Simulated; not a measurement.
A basis-limit estimate, worked out

An elementary step of C₂H₂F₄, closed shell (C₂H₂F₄ (FC(F)C(F)F) → C₂HF₃ (FC=C(F)F) + HF; F–C, C–H broken or loosened, F–H formed or tightened). “Start” and “end” are the PBE0-D4/def2-TZVP structures reached by relaxing down either side of its saddle point, with the molecules still in contact.

Program: an electronic-structure code. Basis: def2-TZVPP and def2-QZVPP. Cores are frozen in the correlated methods.

Energies in eV:

| quantity | end | start |
| --- | --- | --- |
| Hartree–Fock, triple zeta (X = 3) | -12920.12114 | -12921.63775 |
| Hartree–Fock, quadruple zeta (X = 4) | -12920.69455 | -12922.19524 |
| MP2 correlation, X = 3 | -35.99539 | -35.74088 |
| MP2 correlation, X = 4 | -39.23482 | -38.97344 |
| CCSD(T) correlation, X = 3 | -37.52484 | -37.28185 |

Work out the step energy at the basis limit: extrapolate Hartree–Fock as E(X) = E∞ + A exp(−7.88 √X) and the MP2 correlation as E(X) = E∞ + B X^−2.97 (the exponents that Neese and Valeev fitted for def2-TZVPP and QZVPP), then add CCSD(T) − MP2 in triple zeta.

Each step is linear, so take the differences first (end − start): Hartree–Fock 1.51661 (X = 3) and 1.50069 (X = 4); MP2 correlation -0.25451 and -0.26138; CCSD(T) correlation -0.24299.
Two points give E∞ = E(4) + w [E(4) − E(3)], with w = 1/(exp(7.88 (2 − √3)) − 1) = 0.1377 for Hartree–Fock and w = 1/((4/3)^2.97 − 1) = 0.7407 for the correlation.
Hartree–Fock: 1.50069 + 0.1377 × (-0.01592) = 1.4985 eV.
MP2 correlation: -0.26138 + 0.7407 × (-0.00687) = -0.2665 eV.
CCSD(T) − MP2: -0.24299 − (-0.25451) = 0.0115 eV.
Sum: 1.4985 + (-0.2665) + 0.0115 = 1.2435 eV, or 28.68 kcal/mol. Plain CCSD(T) in triple zeta gives 1.2736 eV, so the larger basis shifts the result by -0.0301 eV.

The T1 diagnostic stays at or below 0.020.

For scale, one of the runs: CCSD(T)/def2-TZVPP, 214 basis functions, launched by `dft run in.yaml --threads 4 --pin off --events-out ev --progress --plain --max-ram 9574MiB`. The run took 2.8 min on 4 CPU threads of an Arm Neoverse V1 (shared host), with 3.7 GiB of host memory at its peak.
